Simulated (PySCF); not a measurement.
C5H5O (charge +1).
Z-matrix (Å and degrees, PBE0-D3(BJ)/def2-TZVP geometry), rows numbered from 1:
```
C 
C   1  1.3914
C   2  1.3665  1  118.16
O   3  1.3194  2  121.18  1     0.07
C   4  1.3194  3  121.78  2    -0.10
C   5  1.3665  4  121.18  3     0.10
H   1  1.0841  2  120.23  3   179.91
H   2  1.0818  1  122.23  3  -179.96
H   3  1.0824  2  126.15  1   179.92
H   5  1.0824  4  112.67  3   179.97
H   6  1.0818  1  122.23  2  -180.00
```

Method used: PBE0-D3(BJ)/def2-TZVP geometry optimisation, gas phase (PySCF).

Masses are those of the commonest isotopes; rigid-rotor values at the optimised geometry. 

(1) Give the principal moments of inertia and the rotational constants in GHz.

(2) What kind of rotor is it?

(3) Is it planar, by Δ = Ic − Ia − Ib?

(4) Give the coordinates in the principal-axis frame, origin at the centre of mass.

(5) Predict some low-J microwave lines.

## Answers

(1) Ia = 84.08, Ib = 85.98, Ic = 170.06 u·Å²; 505379 MHz·u·Å²/I gives 6010, 5878 and 2972 MHz, that is A = 6.0105, B = 5.8781, C = 2.9718 GHz.

(2) A near-oblate asymmetric top. Ray's parameter κ = (2B − A − C)/(A − C) = 0.913; −1 is the prolate and +1 the oblate limit.

(3) Planar: Δ = Ic − Ia − Ib = 0.00 u·Å². For a rigid frame Δ = −2 Σ m c², so it vanishes when all atoms lie in the ab plane; here none is more than 0.01 Å from it.

(4) The sense of each axis is arbitrary; atoms in the order of the calculation.
| atom | mass (u) | a (Å) | b (Å) | c (Å) |
| --- | --- | --- | --- | --- |
| C1 | 12.000 | 1.413 | -0.002 | 0.000 |
| C2 | 12.000 | 0.712 | -1.203 | 0.000 |
| C3 | 12.000 | -0.654 | -1.152 | 0.000 |
| O4 | 15.995 | -1.294 | 0.002 | 0.000 |
| C5 | 12.000 | -0.651 | 1.154 | 0.000 |
| C6 | 12.000 | 0.714 | 1.201 | 0.000 |
| H7 | 1.008 | 2.498 | -0.003 | 0.001 |
| H8 | 1.008 | 1.211 | -2.163 | 0.000 |
| H9 | 1.008 | -1.325 | -2.002 | -0.001 |
| H10 | 1.008 | -1.320 | 2.005 | -0.001 |
| H11 | 1.008 | 1.216 | 2.160 | 0.000 |

(5) The dipole components (about the centre of mass, as the species is charged) are |μa| = 0.97 D, |μb| = 0.00 D, |μc| = 0.00 D; the symmetry axis of this C2v structure is a, so μb and μc vanish by symmetry and there are no b-type or c-type lines. Some lines, for components of 0.1 D or more:

| type | branch | J(Ka,Kc) | MHz | lower level (cm⁻¹) |
| --- | --- | --- | --- | --- |
| a | Q | 2(2,0) ← 2(2,1) | 2778 | 1.097 |
| a | Q | 1(1,0) ← 1(1,1) | 2906 | 0.300 |
| a | Q | 2(1,1) ← 2(1,2) | 8719 | 0.793 |
| a | R | 1(0,1) ← 0(0,0) | 8850 | 0.000 |
| a | R | 2(1,2) ← 1(1,1) | 14793 | 0.300 |
| a | R | 2(0,2) ← 1(0,1) | 14921 | 0.295 |
| a | R | 2(1,1) ← 1(1,0) | 20606 | 0.397 |

PBE0-D3(BJ)/def2-TZVP frequencies: not computed here. Isolated species at its PBE0-D3(BJ)/def2-TZVP geometry, gas phase. Zero-point vibration and centrifugal distortion are left out.

The PBE0-D3(BJ)/def2-TZVP geometry optimisation behind this (11 atoms in its input) took 49 s of wall time on one thread of Arm Neoverse V2, with a peak memory of 0.87 GiB. The host was shared, so the time is rough.
